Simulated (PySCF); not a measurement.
Ranking problems on computed properties.

All species are isolated and taken at one optimised geometry, non-relativistic unless stated; the electronic structure was computed with PySCF and density fitting.

The conformers computed, where there is a choice (atom-mapped SMILES and torsion angles):
- `[BH3-:1][P+:2]([F:3])([F:4])[PH2:5]`: H–P5–P2–B1 -47°, H–P5–P2–B1 46°
- `[O:1]=[CH:2]/[CH:3]=[CH:4]\[Cl:5]`: O1–C2–C3–C4 180°
- `[O:1]=[C:2]=[CH:3][CH2:4][Cl:5]`: C2–C3–C4–Cl5 100°
- `[CH2:1]=[C:2]([Cl:3])[CH:4]=[O:5]`: C1–C2–C4–O5 0°

Task: Rank by dipole moment, highest first (PBE0-D3(BJ)/def2-SVP).
A. `[BH3-][P+](F)(F)P`
B. `O=C/C=C\Cl`
C. `O=C=CCCl`
D. `[Cl][Fe]([Cl])[Cl]` [sextet]

Result: A (3.04 D), B (2.81 D), C (1.78 D), D (0.00 D).

Task: Rank by smallest rotational constant, highest first (PBE0-D3(BJ)/def2-SVP).
A. `c1c2nc3ccccc3nc2ccc1` [SMILES of the parent framework; charge -1 and doublet state]
B. `C=C(Cl)C=O`
C. `c1cn[se]c1`
D. `O=C=CCCl`
E. `[BH3-][P+](F)(P)F`
F. `O=C/C=C\Cl`

Result: C (2.472 GHz), E (2.157 GHz), B (2.046 GHz), F (1.703 GHz), D (1.620 GHz), A (0.390 GHz).

Cost: 7 timed runs behind this (PBE0-D3(BJ)/def2-SVP geometry optimisation; inputs of 4 to 22 atoms) needed 10 s to 4 min of wall time each (median 38 s), on one thread of Arm Neoverse V1 (where recorded). Some hosts were shared with other jobs, which can slow a run.
